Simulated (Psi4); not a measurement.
# C5H9N (valeronitrile) at B3LYP/6-31G(d) (spherical functions)

What is the vertical ionisation energy of C5H9N (valeronitrile) at B3LYP/6-31G* (spherical functions)? 

Program for the calculation: Psi4 1.11.

1 further run of the same task is left out (set aside as unsound or not needed).

### Step 1. The system as given

C5H9N: 15 atoms, total charge 0, spin state singlet. As SMILES, `CCCCC#N`. Geometry: relaxed at PBE0-D4/def2-TZVP. This is one conformer, not always the lowest.

Bond lengths: C1–C2 1.518 Å, C2–C3 1.519 Å, C3–C4 1.529 Å, C4–C5 1.455 Å, C5–N6 1.150 Å, C1–H7 1.092 Å, C1–H8 1.093 Å, C1–H9 1.094 Å, C2–H10 1.095 Å, C2–H11 1.096 Å, C3–H12 1.095 Å, C3–H13 1.094 Å, C4–H14 1.095 Å, C4–H15 1.094 Å. Some angles: C1–C2–C3 112.5°, C2–C3–C4 113.4°, C3–C4–C5 112.5°, C4–C5–N6 178.9°, C1–C2–H10 109.8°, C1–C2–H11 109.8°, C3–C2–H10 109.2°, C3–C2–H11 109.2°, C2–C1–H7 111.3°, C2–C1–H8 111.1°.

### Step 2. A single-point energy at B3LYP/6-31G(d) (spherical functions)

job.py

```python
import psi4

psi4.set_memory('1600 MB')
psi4.set_num_threads(1)
psi4.set_output_file('c5h9n.out', False)

geom = psi4.geometry("""
C     -1.123960     1.207170    -1.343760
C     -0.761110     0.358820    -0.138070
C      0.543340    -0.395320    -0.330270
C      0.931100    -1.255330     0.873390
C      1.162830    -0.464260     2.072230
N      1.344630     0.179750     3.007140
H     -2.065500     1.737260    -1.187420
H     -0.352090     1.954930    -1.545040
H     -1.232750     0.593880    -2.242720
H     -0.683690     0.992730     0.751380
H     -1.564730    -0.358310     0.066190
H      0.467410    -1.054550    -1.200870
H      1.352800     0.310530    -0.541100
H      0.141660    -1.980880     1.094010
H      1.840060    -1.826410     0.664910
units angstrom
symmetry c1
no_reorient
no_com
""")

psi4.set_options({
    'basis': '6-31G*',
    'puream': True,
    'e_convergence': 1e-09,
    'd_convergence': 1e-08,
    'scf_type': 'pk',
    'dft_radial_points': 99,
    'dft_spherical_points': 590,
})

e_tot, wfn = psi4.energy('B3LYP', return_wfn=True)
print(f'B3LYP energy: {e_tot:.10f} Eh')
for k, v in sorted(psi4.core.scalar_variables().items()):
    print(f'{k:45s} {v:18.10f}')
```

The run is started by

```sh
$ python job.py
```

c5h9n.out (excerpt; [...] marks lines left out):

```text
[...]
  Running in c1 symmetry.
[...]
  Nuclear repulsion =  216.381971422450277
[...]
  Multiplicity = 1
[...]
  Nalpha       = 23
  Nbeta        = 23
[...]
    Number of basis functions: 102
[...]
   @RKS iter   1:  -250.24278087223306   -4.33030e-01   8.97883e-03 DIIS/ADIIS
[...]
   @RKS iter  12:  -250.69033768366427   -4.54747e-12   4.67271e-09 DIIS
[...]
    Orbital Energies [Eh]
    ---------------------
    Doubly Occupied:
       1A    -14.325508     2A    -10.227213     3A    -10.217219
       4A    -10.197513     5A    -10.183474     6A    -10.172648
       7A     -0.903302     8A     -0.826804     9A     -0.762318
      10A     -0.670092    11A     -0.601158    12A     -0.521378
      13A     -0.477016    14A     -0.460777    15A     -0.448134
      16A     -0.407232    17A     -0.386642    18A     -0.362226
      19A     -0.353975    20A     -0.348164    21A     -0.340369
      22A     -0.321021    23A     -0.318069
[...]
  @RKS Final Energy:  -250.69033768366427
   => Energetics <=
    Nuclear Repulsion Energy =            216.3819714224502775
    One-Electron Energy =                -764.7066442250469436
    Two-Electron Energy =                 327.9143648753793627
    DFT Exchange-Correlation Energy =     -30.2800297564470249
    Empirical Dispersion Energy =           0.0000000000000000
    VV10 Nonlocal Energy =                  0.0000000000000000
    Total Energy =                       -250.6903376836642963
[...]
 Multipole Moments:
 ------------------------------------------------------------------------------------
     Multipole            Electronic (a.u.)      Nuclear  (a.u.)        Total (a.u.)
 ------------------------------------------------------------------------------------
 L = 1.  Multiply by 2.5417464519 to convert [e a0] to [Debye]
 Dipole X            :        -22.6691667           22.3531546           -0.3160121
 Dipole Y            :          2.4492865           -3.1484538           -0.6991673
 Dipole Z            :        -46.1034078           44.8062379           -1.2971699
 Magnitude           :                                                    1.5070993
[...]
```

The script printed:

```text
B3LYP energy: -250.6903376837 Eh
CURRENT ENERGY                                   -250.6903376837
CURRENT REFERENCE ENERGY                         -250.6903376837
DD SOLVATION ENERGY                                 0.0000000000
DFT FUNCTIONAL TOTAL ENERGY                      -250.6903376837
DFT TOTAL ENERGY                                 -250.6903376837
DFT VV10 ENERGY                                     0.0000000000
DFT XC ENERGY                                     -30.2800297564
GRID ELECTRONS ALPHA                               23.0000012595
GRID ELECTRONS BETA                                23.0000012595
GRID ELECTRONS TOTAL                               46.0000025190
NUCLEAR REPULSION ENERGY                          216.3819714225
ONE-ELECTRON ENERGY                              -764.7066442250
PCM POLARIZATION ENERGY                             0.0000000000
PE ENERGY                                           0.0000000000
SCF ITERATION ENERGY                             -250.6903376837
SCF ITERATIONS                                     12.0000000000
SCF TOTAL ENERGY                                 -250.6903376837
TWO-ELECTRON ENERGY                               327.9143648754
XC GRID RADIAL POINTS                              99.0000000000
XC GRID SPHERICAL POINTS                          590.0000000000
XC GRID TOTAL POINTS                           811392.0000000000
```

Run time: 25 s. Hardware: 1 thread of Intel Xeon 6975P-C (Granite Rapids), shared host; peak memory 0.8 GiB.

### Step 3. The doublet cation: energy and gradient at UB3LYP/6-31G(d) (spherical functions)

c5h9n.xyz

```xyz
15
C5H9N
C     -1.123960     1.207170    -1.343760
C     -0.761110     0.358820    -0.138070
C      0.543340    -0.395320    -0.330270
C      0.931100    -1.255330     0.873390
C      1.162830    -0.464260     2.072230
N      1.344630     0.179750     3.007140
H     -2.065500     1.737260    -1.187420
H     -0.352090     1.954930    -1.545040
H     -1.232750     0.593880    -2.242720
H     -0.683690     0.992730     0.751380
H     -1.564730    -0.358310     0.066190
H      0.467410    -1.054550    -1.200870
H      1.352800     0.310530    -0.541100
H      0.141660    -1.980880     1.094010
H      1.840060    -1.826410     0.664910
```

calc.py

```python
import psi4

psi4.set_memory(1600000000)
psi4.set_num_threads(1)
psi4.set_output_file('c5h9n.out', False)

with open('c5h9n.xyz') as f:
    atoms = ''.join(f.readlines()[2:])
geom = psi4.geometry('1 2\n' + atoms + 'symmetry c1')

options = {'basis': '6-31G*', 'reference': 'uks', 'puream': True, 'e_convergence': 1e-09, 'd_convergence': 1e-08, 'scf_type': 'pk', 'dft_radial_points': 99, 'dft_spherical_points': 590, 'maxiter': 100}
psi4.set_options(options)

e_tot, wfn = psi4.gradient('b3lyp', return_wfn=True)
psi4.oeprop(wfn, 'MULLIKEN_CHARGES', 'WIBERG_LOWDIN_INDICES', 'MAYER_INDICES', title='B3LYP')
print('gradient / Eh bohr^-1')
print(e_tot.np.round(6))
print(f'energy = {wfn.energy():.10f} Eh')
for k, v in sorted(psi4.core.scalar_variables().items()):
    print(f'{k:45s} {v:18.10f}')
```

The run is started by

```sh
$ python calc.py
```

c5h9n.out (excerpt; [...] marks lines left out):

```text
[...]
  Running in c1 symmetry.
[...]
  Nuclear repulsion =  216.381971422450277
[...]
  Multiplicity = 2
[...]
  Nalpha       = 23
  Nbeta        = 22
[...]
    Number of basis functions: 102
[...]
   @UKS iter   1:  -249.93569564037341   -1.25945e-01   7.74696e-03 ADIIS/DIIS
[...]
   @UKS iter  34:  -250.28757851839566   -9.52127e-12   6.64503e-09 DIIS
[...]
   @S^2 Observed:                7.547402020E-01
[...]
  @UKS Final Energy:  -250.28757851839566
   => Energetics <=
    Nuclear Repulsion Energy =            216.3819714224502775
    One-Electron Energy =                -754.5941159251492536
    Two-Electron Energy =                 317.9039772047225370
    DFT Exchange-Correlation Energy =     -29.9794112204192587
    Empirical Dispersion Energy =           0.0000000000000000
    VV10 Nonlocal Energy =                  0.0000000000000000
    Total Energy =                       -250.2875785183956623
[...]
  -Total Gradient:
     Atom            X                  Y                   Z
    ------   -----------------  -----------------  -----------------
       1       -0.025800704092     0.006493996107    -0.002540641213
       2        0.034226166703    -0.001249465687     0.003148719700
       3       -0.037557996567    -0.007345999509     0.025946137244
       4        0.025455394373    -0.010527605672    -0.032779085935
       5        0.009462984328     0.053329322076     0.071882240036
       6       -0.011519835998    -0.045805511816    -0.064641972639
       7        0.013901572405     0.003889722451    -0.003400050406
       8       -0.004025552022     0.001825365640     0.001495058912
       9        0.007334343384    -0.001451651687     0.009729556118
      10       -0.007661172256    -0.000375421687    -0.015404734938
      11        0.007080031548    -0.004198446105    -0.002881711149
      12        0.002717529114    -0.001514631192     0.002588968677
[...]
```

Standard output:

```text
gradient / Eh bohr^-1
[[-0.025801  0.006494 -0.002541]
 [ 0.034226 -0.001249  0.003149]
 [-0.037558 -0.007346  0.025946]
 [ 0.025455 -0.010528 -0.032779]
 [ 0.009463  0.053329  0.071882]
 [-0.01152  -0.045806 -0.064642]
 [ 0.013902  0.00389  -0.0034  ]
 [-0.004026  0.001825  0.001495]
 [ 0.007334 -0.001452  0.00973 ]
 [-0.007661 -0.000375 -0.015405]
 [ 0.00708  -0.004198 -0.002882]
 [ 0.002718 -0.001515  0.002589]
 [-0.002365  0.001376  0.000701]
 [-0.000402  0.003844 -0.002449]
 [-0.010846  0.001711  0.008605]]
energy = -250.2875785184 Eh
CURRENT ENERGY                                   -250.2875785184
CURRENT REFERENCE ENERGY                         -250.2875785184
DD SOLVATION ENERGY                                 0.0000000000
DFT FUNCTIONAL TOTAL ENERGY                      -250.2875785184
DFT TOTAL ENERGY                                 -250.2875785184
DFT VV10 ENERGY                                     0.0000000000
DFT XC ENERGY                                     -29.9794112204
GRID ELECTRONS ALPHA                               23.0000011673
GRID ELECTRONS BETA                                22.0000012015
GRID ELECTRONS TOTAL                               45.0000023687
NUCLEAR REPULSION ENERGY                          216.3819714225
ONE-ELECTRON ENERGY                              -754.5941159251
PCM POLARIZATION ENERGY                             0.0000000000
PE ENERGY                                           0.0000000000
SCF ITERATION ENERGY                             -250.2875785184
SCF ITERATIONS                                     34.0000000000
SCF TOTAL ENERGY                                 -250.2875785184
TWO-ELECTRON ENERGY                               317.9039772047
XC GRID RADIAL POINTS                              99.0000000000
XC GRID SPHERICAL POINTS                          590.0000000000
XC GRID TOTAL POINTS                           811394.0000000000
```

Wall time 1.7 min (1 thread of Intel Xeon 6975P-C (Granite Rapids), shared host); peak memory 0.81 GiB.

### Step 4. Outcome

At B3LYP/6-31G* (spherical functions):

```
                                          quantity          value
                       singlet C5H9N: total energy  -250.69034 Eh
                      singlet C5H9N: dipole moment         3.83 D
                        singlet C5H9N: HOMO energy       -8.66 eV
                        singlet C5H9N: LUMO energy        1.01 eV
                      singlet C5H9N: HOMO–LUMO gap        9.66 eV
                      doublet cation: total energy  -250.28758 Eh
doublet cation: HOMO energy (highest over α and β)      -14.52 eV
 doublet cation: LUMO energy (lowest over α and β)      -13.16 eV
                              doublet cation: ⟨S²⟩          0.755
          doublet cation: largest force on an atom     4.628 eV/Å
vertical ionisation energy (to the doublet cation)      10.960 eV
```

In words: The vertical ionisation energy comes to 10.96 eV (253 kcal/mol). −ε(HOMO) before ionisation, 8.66 eV, is 2.30 eV below this ionisation energy. Mulliken charges (doublet cation) run from -0.47 on C1 to +0.39 on C5; they depend strongly on the basis.
